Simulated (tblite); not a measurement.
# C2H2O (oxirene) at IPEA1-xTB

Aim: the vertical ionisation energy of C2H2O (oxirene) at IPEA1-xTB, from 2 runs. Input form: a Python script.

Program for the calculation: tblite 0.8.0.

15 further runs of the same task are left out: 15 set aside as unsound or not needed.

## (1) The structure to begin with

C2H2O has 5 atoms, charge 0, and is taken as a singlet. As SMILES, `C1=CO1`. The coordinates come from a PBE0-D4/def2-TZVP relaxation.

Bond lengths: C1–C2 1.260 Å, C1–O3 1.481 Å, C2–O3 1.480 Å, C1–H4 1.071 Å, C2–H5 1.071 Å. Angles: C1–C2–O3 64.8°, C2–C1–O3 64.8°, C1–O3–C2 50.4°, C1–C2–H5 162.0°, O3–C2–H5 133.2°, C2–C1–H4 162.0°, O3–C1–H4 133.2°.

## (2) Energy and forces at IPEA1-xTB

calc.py reads:

```python
import json
import numpy as np
from tblite.interface import Calculator
from tblite.interface import symbols_to_numbers

geometry = """
C     -0.550820    -0.179980    -0.281690
C      0.460490     0.413850     0.178260
O      0.401180    -1.038480     0.459010
H     -1.479160    -0.375050    -0.779730
H      1.168330     1.179640     0.424140
"""
lines = [l.split() for l in geometry.strip().splitlines()]
symbols = [l[0] for l in lines]
numbers = np.array(symbols_to_numbers(symbols))
positions = np.array([l[1:4] for l in lines], float) / 0.5291772

xtb = Calculator("IPEA1-xTB", numbers, positions, charge=0, uhf=0)
xtb.set("accuracy", 0.1)
xtb.add("spin-polarization", 1.0)
result = xtb.singlepoint()

print(f"total energy: {result.get('energy') * 2625.4996:.8f} kJ/mol")
eps = np.atleast_2d(result.get("orbital-energies")) * 27.211386
occ = np.atleast_2d(result.get("orbital-occupations"))
filled = occ.sum(axis=0) if eps.shape[0] == 1 else occ[0]
homo = np.nonzero(filled > 0.5)[0].max()
print(f"HOMO {eps[0, homo]:.4f} eV")
if homo + 1 < eps.shape[1]:
    print(f"LUMO {eps[0, homo + 1]:.4f} eV, gap {eps[0, homo + 1] - eps[0, homo]:.4f} eV")
mu = result.get("dipole") * 2.541746
print(f"Dipole moment: {np.linalg.norm(mu):.4f} D, components " + " ".join(f"{c:.4f}" for c in mu))
q = result.get("charges")
g = result.get("gradient")
print("atom     charge      dE/dx        dE/dy        dE/dz   (Eh/bohr)")
for i, s in enumerate(symbols):
    print(f"{s:<2}{i + 1:<3} {q[i]:9.4f} {g[i, 0]:12.7f} {g[i, 1]:12.7f} {g[i, 2]:12.7f}")
print(f"gradient norm {np.linalg.norm(g):.6f} Eh/bohr")
out = {k: np.asarray(result.get(k)).tolist() for k in ("energy", "gradient", "charges", "dipole", "orbital-energies", "orbital-occupations")}
out.update(symbols=symbols, positions=(positions * 0.529177210903).tolist())
json.dump(out, open("results.json", "w"))
```

On the command line:

```sh
python calc.py
```

The program printed:

```text
------------------------------------------------------------
  cycle        total energy    energy error   density error
------------------------------------------------------------
      1     -10.32128188865  -1.0485274E+01   3.6844555E-01
      2     -10.45074586388  -1.2946398E-01   2.2845878E-01
      3     -10.45095744126  -2.1157739E-04   1.0849069E-01
      4     -10.47120423831  -2.0246797E-02   9.0154516E-03
      5     -10.47153915970  -3.3492138E-04   2.2789751E-03
      6     -10.47157964358  -4.0483879E-05   2.3794488E-04
      7     -10.47157962008   2.3490863E-08   2.0296329E-04
      8     -10.47157974977  -1.2968323E-07   2.1605780E-05
      9     -10.47157975322  -3.4521310E-09   1.9603490E-06
------------------------------------------------------------

 total:                                   0.003 sec
total energy: -27493.12845345 kJ/mol
HOMO -10.0359 eV
LUMO -6.3788 eV, gap 3.6571 eV
Dipole moment: 2.9162 D, components -0.9715 2.5150 -1.1115
atom     charge      dE/dx        dE/dy        dE/dz   (Eh/bohr)
C 1      0.0561    0.0349779    0.0165134    0.0167746
C 2      0.0561   -0.0324448   -0.0230840   -0.0138797
O 3     -0.3265    0.0013483   -0.0034762    0.0015406
H 4      0.1071   -0.0118790   -0.0008117   -0.0067354
H 5      0.1071    0.0079975    0.0108585    0.0023000
gradient norm 0.062819 Eh/bohr
```

Wall time 0.18 s (1 thread of Intel Xeon Platinum 8259CL at 2.50GHz (Skylake/Cascade Lake), shared host).

## (3) The doublet cation at the same level

start.xyz reads:

```xyz
5

C     -0.550820    -0.179980    -0.281690
C      0.460490     0.413850     0.178260
O      0.401180    -1.038480     0.459010
H     -1.479160    -0.375050    -0.779730
H      1.168330     1.179640     0.424140
```

calc.py, as its differences from that of step 2:

```diff
@@ -5,20 +5,12 @@
 
-geometry = """
-C     -0.550820    -0.179980    -0.281690
-C      0.460490     0.413850     0.178260
-O      0.401180    -1.038480     0.459010
-H     -1.479160    -0.375050    -0.779730
-H      1.168330     1.179640     0.424140
-"""
-lines = [l.split() for l in geometry.strip().splitlines()]
-symbols = [l[0] for l in lines]
+symbols = list(map(str, np.loadtxt("start.xyz", skiprows=2, usecols=0, dtype=str, ndmin=1)))
 numbers = np.array(symbols_to_numbers(symbols))
-positions = np.array([l[1:4] for l in lines], float) / 0.5291772
+positions = np.loadtxt("start.xyz", skiprows=2, usecols=(1, 2, 3), ndmin=2) / 0.529177210903
 
-xtb = Calculator("IPEA1-xTB", numbers, positions, charge=0, uhf=0)
-xtb.set("accuracy", 0.1)
-xtb.add("spin-polarization", 1.0)
-result = xtb.singlepoint()
+calculator = Calculator("IPEA1-xTB", numbers, positions, charge=1, uhf=1)
+calculator.set("accuracy", 0.1)
+calculator.add("spin-polarization", 1.0)
+result = calculator.singlepoint()
 
-print(f"total energy: {result.get('energy') * 2625.4996:.8f} kJ/mol")
+print(f"Total energy: {result.get('energy') * 2625.4996:.8f} kJ/mol")
 eps = np.atleast_2d(result.get("orbital-energies")) * 27.211386
```

On the command line:

```sh
python calc.py
```

The program printed:

```text
------------------------------------------------------------
  cycle        total energy    energy error   density error
------------------------------------------------------------
      1     -9.890085597590  -1.0054078E+01   3.0511289E-01
      2     -9.915427112803  -2.5341515E-02   2.2850100E-01
      3     -9.925448739927  -1.0021627E-02   1.2108227E-01
      4     -9.951975012525  -2.6526273E-02   1.4958701E-02
      5     -9.952398592551  -4.2358003E-04   4.3343514E-03
      6     -9.952401475949  -2.8833985E-06   1.9204119E-03
      7     -9.952407482061  -6.0061115E-06   7.1339204E-04
      8     -9.952409833936  -2.3518749E-06   1.0257215E-04
      9     -9.952409840173  -6.2373307E-09   1.4934599E-05
     10     -9.952409840395  -2.2197710E-10   4.1114936E-06
     11     -9.952409840405  -9.4342312E-12   8.0219164E-08
------------------------------------------------------------

 total:                                   0.004 sec
Total energy: -26130.04805502 kJ/mol
HOMO -18.7140 eV
LUMO -14.2844 eV, gap 4.4296 eV
Dipole moment: 1.2640 D, components -0.4211 1.0901 -0.4818
atom     charge      dE/dx        dE/dy        dE/dz   (Eh/bohr)
C 1      0.2246    0.0393473    0.0851895    0.0044069
C 2      0.2246   -0.0784508    0.0160115   -0.0491518
O 3      0.0252    0.0415594   -0.1075624    0.0475507
H 4      0.2628   -0.0014780    0.0030352   -0.0015141
H 5      0.2628   -0.0009778    0.0033261   -0.0012917
gradient norm 0.182310 Eh/bohr
```

Run time: 0.2 s. Hardware: 1 thread of Intel Xeon Platinum 8259CL at 2.50GHz (Skylake/Cascade Lake), shared host.

## (4) Results

At IPEA1-xTB:

```
                                             quantity         value
                          singlet C2H2O: total energy  -10.47158 Eh
                         singlet C2H2O: dipole moment        2.92 D
                           singlet C2H2O: HOMO energy     -10.04 eV
                           singlet C2H2O: LUMO energy      -6.38 eV
                         singlet C2H2O: HOMO–LUMO gap       3.66 eV
              singlet C2H2O: largest force on an atom    2.168 eV/Å
                         doublet cation: total energy   -9.95241 Eh
doublet cation: HOMO energy (as the program lists it)     -18.71 eV
doublet cation: LUMO energy (as the program lists it)     -14.28 eV
             doublet cation: largest force on an atom    6.414 eV/Å
   vertical ionisation energy (to the doublet cation)     14.127 eV
```

What this shows: Removing an electron at fixed nuclei costs 14.13 eV (326 kcal/mol). The largest force (singlet C2H2O) is 2.17 eV/Å: the shape isn't a stationary point for this species at this level. No empirical shift is applied, and without it xTB methods put this difference several eV too high. Mulliken charges (singlet C2H2O) run from -0.33 on O3 to +0.11 on H4. Mulliken charges (doublet cation) run from +0.03 on O3 to +0.26 on H4.
